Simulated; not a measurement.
Species: C5H5N, SMILES `c1ccncc1` (charge 0, multiplicity 1).

Task: Give a relaxed geometry from PBE0-D3(BJ)/def2-TZVP.

Result: the end point of this relaxation (outside a Z-matrix the atoms follow the SMILES, hydrogens last).
Bonded distances (Å): C1–C2 1.385, C1–C6 1.385, C1–H7 1.084, C2–C3 1.387, C2–H8 1.083, C3–N4 1.329, C3–H9 1.087, N4–C5 1.329, C5–C6 1.387, C5–H10 1.087, C6–H11 1.083. Angles (°): C2–C1–C6 118.6, C2–C1–H7 120.7, C6–C1–H7 120.7, C1–C2–C3 118.4, C1–C2–H8 121.3, C3–C2–H8 120.3, C2–C3–N4 123.6, C2–C3–H9 120.2, N4–C3–H9 116.1, C3–N4–C5 117.3, N4–C5–C6 123.6, N4–C5–H10 116.1, C6–C5–H10 120.2, C1–C6–C5 118.4, C1–C6–H11 121.3, C5–C6–H11 120.3.
